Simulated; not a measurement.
Job for the program: R-CAM-B3LYP/def2-TZVPPD on CH3F (SMILES CF) with ghost functions. Files ending in .json are basis or fitting sets from the Basis Set Exchange.

Input:
```yaml
crystal:
  periodic: [false, false, false]
  atoms:
    - {symbol: C, position_ang: [0.21351775, -0.16382201, 0.47183912]}
    - {symbol: F, position_ang: [0.64902935, -1.24725251, 1.26612368]}
    - {symbol: H, position_ang: [-0.54645090, -0.54101360, -0.21009106]}
    - {symbol: H, position_ang: [-0.19081087, 0.59437511, 1.13834234]}
    - {symbol: H, position_ang: [1.07625775, 0.20849371, -0.07768059]}
basis:
  gaussian:
    orbitals: def2-TZVPPD.json
    ghost_atoms:
      - {symbol: O, position_ang: [-0.52003409, 0.95621562, 3.50572743]}
      - {symbol: C, position_ang: [-0.18363746, 0.12836794, 4.31077968]}
      - {symbol: O, position_ang: [0.38119624, -1.04484341, 4.03298623]}
      - {symbol: H, position_ang: [-0.30378515, 0.24161203, 5.39620587]}
      - {symbol: H, position_ang: [0.48230264, -1.13325849, 3.06153890]}
hamiltonian:
  xc: {name: CAM-B3LYP}
scf: {lower_state_search: off}
```

The head of its log:

```
WARN dft: RAYON_NUM_THREADS=1 ignored (pool sized by the plan → 1); use --threads N
Functional definition: CAM-B3LYP
these checks for a lower state are left out or cut short: stability, starts, cluster_reference, orbital_swaps, neighbouring_geometries, increment
integrals: 0.24 GiB planned
1172 factors; their error is unknown
integrals: 0.27 GiB planned
395 factors; integrals over basis functions are off by at most 3.6e-5 eV
mean field: 1.87 GiB planned
mean field evaluation 1: about -3801.5188 eV, gradient 2.9e1 eV
mean field evaluation 2: about -3801.8713 eV, gradient 2.8e1 eV
```

Predict the final total energy.

-139.7582 hartree.
